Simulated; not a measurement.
Nudged elastic band run: C2H4FNO

The input (input.yaml):

```yaml
crystal:
  periodic: [false, false, false]
  atoms:
    - { symbol: C, position_ang: [-0.847581, -0.141781, -0.770325] }
    - { symbol: O, position_ang: [0.246985, 0.728145, -0.537403] }
    - { symbol: C, position_ang: [1.008421, 0.484933, 0.536191] }
    - { symbol: "N", position_ang: [0.953564, -0.396803, 1.428106] }
    - { symbol: F, position_ang: [1.960737, 1.402796, 0.561492] }
    - { symbol: H, position_ang: [-1.340215, 0.215559, -1.682733] }
    - { symbol: H, position_ang: [-0.506497, -1.180225, -0.92299] }
    - { symbol: H, position_ang: [-1.565934, -0.112771, 0.067027] }
    - { symbol: H, position_ang: [0.179019, -1.046253, 1.303535] }
basis:
  gaussian: { orbitals: def2-SVP }
hamiltonian:
  xc: b3lyp
  dispersion: d4
neb:
  order_check: false
  images: 9
  f_tol: 0.03
  max_iterations: 60
  final_atoms:
    - { symbol: C, position_ang: [-1.06693624, -0.10243032, -0.76386971] }
    - { symbol: O, position_ang: [0.11792721, 0.67879347, -0.62235669] }
    - { symbol: C, position_ang: [0.92320147, 0.34219848, 0.37093328] }
    - { symbol: "N", position_ang: [0.74006944, -0.59286725, 1.19067622] }
    - { symbol: F, position_ang: [1.97373823, 1.16732739, 0.35962172] }
    - { symbol: H, position_ang: [-1.60148236, 0.31106608, -1.6277841] }
    - { symbol: H, position_ang: [1.50194581, -0.65667953, 1.86593478] }
    - { symbol: H, position_ang: [-1.68554503, -0.0339325, 0.14365344] }
    - { symbol: H, position_ang: [-0.81441952, -1.15987583, -0.93390894] }
  initial_path:
    images:
      - { positions_ang: [[-0.847581, -0.141781, -0.770325], [0.246985, 0.728145, -0.537403], [1.008421, 0.484933, 0.536191], [0.953564, -0.396803, 1.428106], [1.960737, 1.402796, 0.561492], [-1.340215, 0.215559, -1.682733], [-0.506497, -1.180225, -0.92299], [-1.565934, -0.112771, 0.067027], [0.179019, -1.046253, 1.303535]] }
      - { positions_ang: [[-0.8586502, -0.16242217, -0.79611037], [0.2261554, 0.71690945, -0.55749456], [0.99328686, 0.47339678, 0.50860388], [0.94810044, -0.42788435, 1.3871104], [1.96414642, 1.37611732, 0.56918925], [-1.36765481, 0.21189289, -1.70384806], [-0.39773178, -1.04190544, -0.71303528], [-1.57489312, -0.12830035, 0.03939359], [0.15573978, -1.06420413, 1.24909116]] }
      - { positions_ang: [[-0.8697194, -0.18306333, -0.82189574], [0.20532581, 0.7056739, -0.57758611], [0.97815272, 0.46186056, 0.48101675], [0.94263689, -0.4589657, 1.3461148], [1.96755584, 1.34943863, 0.5768865], [-1.39509462, 0.20822678, -1.72496312], [-0.28896657, -0.90358588, -0.50308056], [-1.58385224, -0.1438297, 0.01176018], [0.13246057, -1.08215525, 1.19464731]] }
      - { positions_ang: [[-0.88078861, -0.2037045, -0.84768111], [0.18449621, 0.69443836, -0.59767767], [0.96301858, 0.45032434, 0.45342963], [0.93717333, -0.49004706, 1.3051192], [1.97096526, 1.32275995, 0.58458374], [-1.42253442, 0.20456066, -1.74607818], [-0.18020135, -0.76526632, -0.29312584], [-1.59281135, -0.15935906, -0.01587324], [0.10918135, -1.10010638, 1.14020347]] }
      - { positions_ang: [[-0.89185781, -0.22434567, -0.87346648], [0.16366661, 0.68320281, -0.61776922], [0.94788445, 0.43878812, 0.4258425], [0.93170977, -0.52112841, 1.2641236], [1.97437468, 1.29608126, 0.59228099], [-1.44997423, 0.20089455, -1.76719324], [-0.07143614, -0.62694676, -0.08317113], [-1.60177047, -0.17488841, -0.04350665], [0.08590213, -1.11805751, 1.08575962]] }
      - { positions_ang: [[-0.90292701, -0.24498683, -0.89925185], [0.14283702, 0.67196726, -0.63786078], [0.93275031, 0.42725191, 0.39825538], [0.92624622, -0.55220976, 1.223128], [1.9777841, 1.26940258, 0.59997824], [-1.47741404, 0.19722844, -1.7883083], [0.03732908, -0.4886272, 0.12678359], [-1.61072959, -0.19041776, -0.07114006], [0.06262292, -1.13600863, 1.03131578]] }
      - { positions_ang: [[-0.93572886, -0.21647553, -0.87217542], [0.13785506, 0.6733325, -0.63475996], [0.93084054, 0.41024122, 0.39279096], [0.88901086, -0.56034126, 1.21663764], [1.97697493, 1.24898754, 0.55190694], [-1.5022277, 0.21999597, -1.75620346], [0.33025242, -0.52223766, 0.47461383], [-1.62569268, -0.15912071, -0.02818136], [-0.11278557, -1.14078207, 0.63827083]] }
      - { positions_ang: [[-0.9685307, -0.18796423, -0.84509899], [0.13287309, 0.67469774, -0.63165914], [0.92893077, 0.39323054, 0.38732654], [0.8517755, -0.56847275, 1.21014729], [1.97616575, 1.2285725, 0.50383563], [-1.52704137, 0.2427635, -1.72409862], [0.62317577, -0.55584813, 0.82244407], [-1.64065576, -0.12782366, 0.01477734], [-0.28819406, -1.14555551, 0.24522589]] }
      - { positions_ang: [[-1.00133255, -0.15945293, -0.81802257], [0.12789113, 0.67606299, -0.62855832], [0.927021, 0.37621985, 0.38186212], [0.81454015, -0.57660425, 1.20365693], [1.97535658, 1.20815747, 0.45576433], [-1.55185503, 0.26553102, -1.69199378], [0.91609912, -0.5894586, 1.1702743], [-1.65561885, -0.0965266, 0.05773604], [-0.46360255, -1.15032895, -0.14781905]] }
      - { positions_ang: [[-1.03413439, -0.13094162, -0.79094614], [0.12290917, 0.67742823, -0.62545751], [0.92511124, 0.35920917, 0.3763977], [0.77730479, -0.58473575, 1.19716657], [1.97454741, 1.18774243, 0.40769302], [-1.5766687, 0.28829855, -1.65988894], [1.20902247, -0.62306906, 1.51810454], [-1.67058194, -0.06522955, 0.10069474], [-0.63901104, -1.15510239, -0.540864]] }
      - { positions_ang: [[-1.06693624, -0.10243032, -0.76386971], [0.11792721, 0.67879347, -0.62235669], [0.92320147, 0.34219848, 0.37093328], [0.74006944, -0.59286725, 1.19067622], [1.97373823, 1.16732739, 0.35962172], [-1.60148236, 0.31106608, -1.6277841], [1.50194581, -0.65667953, 1.86593478], [-1.68554503, -0.0339325, 0.14365344], [-0.81441952, -1.15987583, -0.93390894]] }
```

Run as:

```bash
$ dft run input.yaml --threads 2 --pin off --max-ram 3072MiB --backend cpu --events-out ev --progress --plain --runs-dir out
```

Output, in part (warnings, iteration lines):

```
NEB end point (image 0): max|allowed force component| = 3.784e-3 eV/Å (the criterion of neb.relax_end_points is 1.000e-2)
NEB end point (image 10): max|allowed force component| = 8.261e-3 eV/Å (the criterion of neb.relax_end_points is 1.000e-2)
NEB iter   1: max|band force component| = 6.761e3 eV/Å  barrier→ = 565.2100 eV  barrier← = 565.3981 eV  Δτ_max = 0.2000 Å  (307 SCF iters)
NEB iter   2: max|band force component| = 9.698e2 eV/Å  barrier→ = 162.4317 eV  barrier← = 162.6198 eV  Δτ_max = 0.1985 Å  (284 SCF iters)
NEB iter   3: max|band force component| = 6.981e2 eV/Å  barrier→ = 129.0883 eV  barrier← = 129.2764 eV  Δτ_max = 0.2000 Å  (286 SCF iters)
NEB iter   4: max|band force component| = 3.828e2 eV/Å  barrier→ = 81.3001 eV  barrier← = 81.4882 eV  Δτ_max = 0.2000 Å  (308 SCF iters)
NEB iter   5: max|band force component| = 2.806e2 eV/Å  barrier→ = 46.0459 eV  barrier← = 46.2340 eV  Δτ_max = 0.1951 Å  (288 SCF iters)
NEB iter   6: max|band force component| = 2.515e2 eV/Å  barrier→ = 41.2354 eV  barrier← = 41.4235 eV  Δτ_max = 0.1920 Å  (290 SCF iters)
NEB iter   7: max|band force component| = 9.988e1 eV/Å  barrier→ = 18.0733 eV  barrier← = 18.2614 eV  Δτ_max = 0.0967 Å  (283 SCF iters)
NEB iter   8: max|band force component| = 6.058e1 eV/Å  barrier→ = 12.7514 eV  barrier← = 12.9395 eV  Δτ_max = 0.1870 Å  (274 SCF iters)
NEB iter   9: max|band force component| = 2.367e1 eV/Å  barrier→ = 6.5658 eV  barrier← = 6.7539 eV  Δτ_max = 0.1966 Å  (290 SCF iters)
NEB iter  10: max|band force component| = 1.441e1 eV/Å  barrier→ = 5.7225 eV  barrier← = 5.9106 eV  Δτ_max = 0.0983 Å  (283 SCF iters)
NEB iter  11: max|band force component| = 1.020e1 eV/Å  barrier→ = 4.0749 eV  barrier← = 4.2630 eV  Δτ_max = 0.1886 Å  (273 SCF iters)
NEB iter  12: max|band force component| = 9.017e0 eV/Å  barrier→ = 4.2808 eV  barrier← = 4.4689 eV  Δτ_max = 0.0959 Å  (285 SCF iters)
NEB iter  13: max|band force component| = 9.970e0 eV/Å  barrier→ = 4.1257 eV  barrier← = 4.3138 eV  Δτ_max = 0.0484 Å  (272 SCF iters)
NEB iter  14: max|band force component| = 7.627e0 eV/Å  barrier→ = 4.0214 eV  barrier← = 4.2095 eV  Δτ_max = 0.0953 Å  (274 SCF iters)
NEB iter  15: max|band force component| = 2.900e0 eV/Å  barrier→ = 3.8357 eV  barrier← = 4.0238 eV  Δτ_max = 0.1957 Å  (266 SCF iters)
NEB iter  16: max|band force component| = 6.479e0 eV/Å  barrier→ = 3.5906 eV  barrier← = 3.7787 eV  Δτ_max = 0.0959 Å  (276 SCF iters)
NEB iter  17: max|band force component| = 2.231e0 eV/Å  barrier→ = 3.5405 eV  barrier← = 3.7286 eV  Δτ_max = 0.1900 Å  (272 SCF iters)
NEB iter  18: max|band force component| = 3.384e0 eV/Å  barrier→ = 3.5138 eV  barrier← = 3.7019 eV  Δτ_max = 0.0955 Å  (283 SCF iters)
NEB iter  19: max|band force component| = 1.790e0 eV/Å  barrier→ = 3.4904 eV  barrier← = 3.6785 eV  Δτ_max = 0.0968 Å  (278 SCF iters)
NEB iter  20: max|band force component| = 4.424e0 eV/Å  barrier→ = 3.4822 eV  barrier← = 3.6703 eV  Δτ_max = 0.0483 Å  (280 SCF iters)
NEB iter  21: max|band force component| = 1.502e0 eV/Å  barrier→ = 3.4772 eV  barrier← = 3.6653 eV  Δτ_max = 0.0969 Å  (280 SCF iters)
NEB iter  22: max|band force component| = 4.656e-1 eV/Å  barrier→ = 3.4419 eV  barrier← = 3.6300 eV  CI = image 3  Δτ_max = 0.1896 Å  (272 SCF iters)
NEB iter  23: max|band force component| = 5.385e-1 eV/Å  barrier→ = 3.4210 eV  barrier← = 3.6091 eV  CI = image 3  Δτ_max = 0.0967 Å  (274 SCF iters)
NEB iter  24: max|band force component| = 7.781e-1 eV/Å  barrier→ = 3.3828 eV  barrier← = 3.5709 eV  CI = image 3  Δτ_max = 0.0484 Å  (275 SCF iters)
NEB iter  25: max|band force component| = 7.171e-1 eV/Å  barrier→ = 3.3621 eV  barrier← = 3.5502 eV  CI = image 3  Δτ_max = 0.0971 Å  (279 SCF iters)
NEB iter  26: max|band force component| = 9.135e-1 eV/Å  barrier→ = 3.3157 eV  barrier← = 3.5038 eV  CI = image 3  Δτ_max = 0.0962 Å  (278 SCF iters)
NEB iter  27: max|band force component| = 8.499e-1 eV/Å  barrier→ = 3.2625 eV  barrier← = 3.4506 eV  CI = image 3  Δτ_max = 0.0976 Å  (262 SCF iters)
NEB iter  28: max|band force component| = 9.389e-1 eV/Å  barrier→ = 3.1949 eV  barrier← = 3.3830 eV  CI = image 3  Δτ_max = 0.1922 Å  (257 SCF iters)
NEB iter  29: max|band force component| = 8.824e-1 eV/Å  barrier→ = 3.0156 eV  barrier← = 3.2037 eV  CI = image 3  Δτ_max = 0.1921 Å  (254 SCF iters)
NEB iter  30: max|band force component| = 1.752e0 eV/Å  barrier→ = 3.0456 eV  barrier← = 3.2337 eV  CI = image 1  Δτ_max = 0.1909 Å  (277 SCF iters)
NEB iter  31: max|band force component| = 1.756e0 eV/Å  barrier→ = 2.9001 eV  barrier← = 3.0882 eV  CI = image 3  Δτ_max = 0.2000 Å  (281 SCF iters)
NEB iter  32: max|band force component| = 1.666e0 eV/Å  barrier→ = 2.8846 eV  barrier← = 3.0727 eV  CI = image 3  Δτ_max = 0.2000 Å  (284 SCF iters)
NEB iter  33: max|band force component| = 1.589e0 eV/Å  barrier→ = 2.8710 eV  barrier← = 3.0591 eV  CI = image 3  Δτ_max = 0.2000 Å  (277 SCF iters)
NEB iter  34: max|band force component| = 2.249e0 eV/Å  barrier→ = 2.8696 eV  barrier← = 3.0577 eV  CI = image 3  Δτ_max = 0.1017 Å  (281 SCF iters)
NEB iter  35: max|band force component| = 1.092e0 eV/Å  barrier→ = 2.8683 eV  barrier← = 3.0564 eV  CI = image 3  Δτ_max = 0.1980 Å  (272 SCF iters)
NEB iter  36: max|band force component| = 9.041e-1 eV/Å  barrier→ = 2.8677 eV  barrier← = 3.0558 eV  CI = image 3  Δτ_max = 0.2000 Å  (284 SCF iters)
NEB iter  37: max|band force component| = 1.448e0 eV/Å  barrier→ = 2.8673 eV  barrier← = 3.0554 eV  CI = image 3  Δτ_max = 0.1002 Å  (279 SCF iters)
NEB iter  38: max|band force component| = 1.653e0 eV/Å  barrier→ = 2.8672 eV  barrier← = 3.0553 eV  CI = image 3  Δτ_max = 0.0502 Å  (264 SCF iters)
NEB iter  39: max|band force component| = 1.405e0 eV/Å  barrier→ = 2.8674 eV  barrier← = 3.0555 eV  CI = image 3  Δτ_max = 0.1004 Å  (268 SCF iters)
NEB iter  40: max|band force component| = 1.112e0 eV/Å  barrier→ = 2.8676 eV  barrier← = 3.0557 eV  CI = image 3  Δτ_max = 0.2000 Å  (276 SCF iters)
NEB iter  41: max|band force component| = 1.364e0 eV/Å  barrier→ = 2.8678 eV  barrier← = 3.0559 eV  CI = image 3  Δτ_max = 0.1004 Å  (280 SCF iters)
NEB iter  42: max|band force component| = 1.424e0 eV/Å  barrier→ = 2.8678 eV  barrier← = 3.0559 eV  CI = image 3  Δτ_max = 0.0502 Å  (262 SCF iters)
NEB iter  43: max|band force component| = 7.653e-1 eV/Å  barrier→ = 2.8677 eV  barrier← = 3.0559 eV  CI = image 3  Δτ_max = 0.0999 Å  (261 SCF iters)
NEB iter  44: max|band force component| = 6.594e-1 eV/Å  barrier→ = 2.8677 eV  barrier← = 3.0558 eV  CI = image 3  Δτ_max = 0.2000 Å  (262 SCF iters)
NEB iter  45: max|band force component| = 8.488e-1 eV/Å  barrier→ = 2.8677 eV  barrier← = 3.0558 eV  CI = image 3  Δτ_max = 0.1001 Å  (243 SCF iters)
NEB iter  46: max|band force component| = 1.216e0 eV/Å  barrier→ = 2.8677 eV  barrier← = 3.0558 eV  CI = image 3  Δτ_max = 0.0501 Å  (245 SCF iters)
NEB iter  47: max|band force component| = 1.339e0 eV/Å  barrier→ = 2.8677 eV  barrier← = 3.0558 eV  CI = image 3  Δτ_max = 0.1002 Å  (275 SCF iters)
NEB iter  48: max|band force component| = 2.036e0 eV/Å  barrier→ = 2.8677 eV  barrier← = 3.0558 eV  CI = image 3  Δτ_max = 0.2000 Å  (262 SCF iters)
NEB iter  49: max|band force component| = 1.984e0 eV/Å  barrier→ = 2.8671 eV  barrier← = 3.0552 eV  CI = image 3  Δτ_max = 0.1004 Å  (278 SCF iters)
NEB iter  50: max|band force component| = 1.841e0 eV/Å  barrier→ = 2.8657 eV  barrier← = 3.0538 eV  CI = image 3  Δτ_max = 0.2000 Å  (272 SCF iters)
NEB iter  51: max|band force component| = 1.012e0 eV/Å  barrier→ = 2.8696 eV  barrier← = 3.0577 eV  CI = image 3  Δτ_max = 0.1931 Å  (271 SCF iters)
NEB iter  52: max|band force component| = 7.708e-1 eV/Å  barrier→ = 2.8705 eV  barrier← = 3.0586 eV  CI = image 3  Δτ_max = 0.2000 Å  (279 SCF iters)
NEB iter  53: max|band force component| = 4.392e-1 eV/Å  barrier→ = 2.8680 eV  barrier← = 3.0562 eV  CI = image 3  Δτ_max = 0.2000 Å  (275 SCF iters)
NEB iter  54: max|band force component| = 9.154e-1 eV/Å  barrier→ = 2.8679 eV  barrier← = 3.0560 eV  CI = image 3  Δτ_max = 0.1000 Å  (261 SCF iters)
NEB iter  55: max|band force component| = 6.156e-1 eV/Å  barrier→ = 2.8677 eV  barrier← = 3.0558 eV  CI = image 3  Δτ_max = 0.0999 Å  (259 SCF iters)
NEB iter  56: max|band force component| = 5.117e-1 eV/Å  barrier→ = 2.8677 eV  barrier← = 3.0558 eV  CI = image 3  Δτ_max = 0.1955 Å  (252 SCF iters)
NEB iter  57: max|band force component| = 8.779e-1 eV/Å  barrier→ = 2.8677 eV  barrier← = 3.0558 eV  CI = image 3  Δτ_max = 0.0999 Å  (258 SCF iters)
NEB iter  58: max|band force component| = 8.428e-1 eV/Å  barrier→ = 2.8677 eV  barrier← = 3.0558 eV  CI = image 3  Δτ_max = 0.1992 Å  (242 SCF iters)
NEB iter  59: max|band force component| = 2.615e0 eV/Å  barrier→ = 2.8913 eV  barrier← = 3.0794 eV  CI = image 3  Δτ_max = 0.0995 Å  (276 SCF iters)
NEB iter  60: max|band force component| = 2.855e0 eV/Å  barrier→ = 2.8744 eV  barrier← = 3.0625 eV  CI = image 3  Δτ_max = 0.1992 Å  (273 SCF iters)
Error: NEB band did not converge after 60 iterations: max|band force component| = 2.85e0 eV/Å (threshold 3.0e-2); raise `neb.max_iterations` in a new run, which can start from the last band evaluated (`neb.initial_path`, with `crystal.atoms` and `neb.final_atoms` set to its first and last images), …
```

It did not converge within its limit. The band didn't meet its force threshold, so its energies are provisional: the largest band force was still 2.85 eV/Å, and over the last iterations the top moved between 2.87 and 2.89 eV. Neighbouring images lie up to 2.3 Å apart, so the band is torn or far too coarse. The orbitals stay closed-shell, which can raise the energy where a bond breaks towards radicals; this wasn't checked here.

Final band (atoms are numbered from 1 in the order of the input):

```json
{"image": "0", "path coordinate (Å)": "0.00", "energy (eV)": "0.00", "C1–H7 (Å)": "1.10", "N4–H9 (Å)": "1.02", "C1–H9 (Å)": "2.48"}
{"image": "1", "path coordinate (Å)": "1.13", "energy (eV)": "2.60", "C1–H7 (Å)": "1.44", "N4–H9 (Å)": "1.01", "C1–H9 (Å)": "2.87"}
{"image": "2", "path coordinate (Å)": "2.26", "energy (eV)": "2.83", "C1–H7 (Å)": "2.62", "N4–H9 (Å)": "1.02", "C1–H9 (Å)": "3.33"}
{"image": "3", "path coordinate (Å)": "3.39", "energy (eV)": "2.87", "C1–H7 (Å)": "3.35", "N4–H9 (Å)": "1.03", "C1–H9 (Å)": "2.77"}
{"image": "4", "path coordinate (Å)": "5.45", "energy (eV)": "0.66", "C1–H7 (Å)": "3.46", "N4–H9 (Å)": "1.81", "C1–H9 (Å)": "1.14"}
{"image": "5", "path coordinate (Å)": "7.50", "energy (eV)": "0.05", "C1–H7 (Å)": "3.97", "N4–H9 (Å)": "3.42", "C1–H9 (Å)": "1.11"}
{"image": "6", "path coordinate (Å)": "9.78", "energy (eV)": "0.12", "C1–H7 (Å)": "3.69", "N4–H9 (Å)": "2.16", "C1–H9 (Å)": "1.09"}
{"image": "7", "path coordinate (Å)": "11.96", "energy (eV)": "1.03", "C1–H7 (Å)": "3.68", "N4–H9 (Å)": "3.18", "C1–H9 (Å)": "1.09"}
{"image": "8", "path coordinate (Å)": "13.47", "energy (eV)": "0.17", "C1–H7 (Å)": "2.79", "N4–H9 (Å)": "2.71", "C1–H9 (Å)": "1.10"}
{"image": "9", "path coordinate (Å)": "14.99", "energy (eV)": "0.01", "C1–H7 (Å)": "2.50", "N4–H9 (Å)": "2.83", "C1–H9 (Å)": "1.10"}
{"image": "10", "path coordinate (Å)": "16.51", "energy (eV)": "-0.19", "C1–H7 (Å)": "3.72", "N4–H9 (Å)": "2.69", "C1–H9 (Å)": "1.10"}
```

Time of the run: 12 min on 2 threads of Intel(R) Xeon(R) Platinum 8488C (Sapphire Rapids), with other jobs on the host, peak memory 0.27 GiB.
